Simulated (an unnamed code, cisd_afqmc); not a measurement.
System: HO$_{2}$, charge 0, doublet. HO2 (SMILES O[O], doublet).
B3LYP-D3(BJ)/def2-TZVP minimum from the unnamed code:
```
O
H 1 0.9780
O 1 1.3260 2 105.56
```
Charge 0, spin multiplicity 2.

Atomisation energy term by term, kcal/mol (programs: unnamed code, cisd_afqmc). Radicals and triplets start from unrestricted determinants; spin-orbit coupling is neglected. Cores are frozen in correlated methods. Rows without X2C or -DK are non-relativistic. AFQMC/CISD: phaseless, guided by CISD from CCSD amplitudes; bars are statistical, one sigma. Outlying blocks are dropped, and bars are widened where a walk drifts. Over all cases where full CI ran beside it in this data, AFQMC minus full CI had a median of +0.1 mEh and passed +0.4 mEh in a tenth of the cases. CBS(X,Y): correlation extrapolated as X^-3, Hartree-Fock from the larger set (Q,5: extrapolated as (X+1)exp(-9√X)). A bracket is a step between two methods taken in the basis named. 'core' is core correlation in cc-pwCVTZ, 'X2C' scalar relativity in cc-pVTZ-DK, both at CCSD(T). Where a partner has so few electrons that a lower coupled-cluster level is exact, that level stands in.

```csv
term,basis,kcal/mol
Hartree-Fock,"CBS(cc-pVQZ,cc-pV5Z)",71.68
CCSD correlation,"CBS(cc-pVQZ,cc-pV5Z)",94.95
(T),"CBS(cc-pVQZ,cc-pV5Z)",8.11
CCSDT(Q) - CCSD(T),cc-pVTZ,0.67
CCSDTQ - CCSDT(Q),cc-pVDZ,-0.11
core correlation,cc-pwCVTZ,0.40
scalar relativity,"X2C, cc-pVTZ-DK",-0.27
minus zero-point energy,"B3LYP-D3(BJ)/def2-TZVP, harmonic",-8.81
sum: D0,,166.6
```

The step beyond CCSD(T) by other levels: CCSDTQ in cc-pVDZ 0.90; AFQMC/CISD in cc-pVDZ 0.50 ± 0.25; CCSDT(Q) in cc-pVDZ 1.01; AFQMC/CISD in cc-pVTZ 0.07 ± 0.26 kcal/mol.
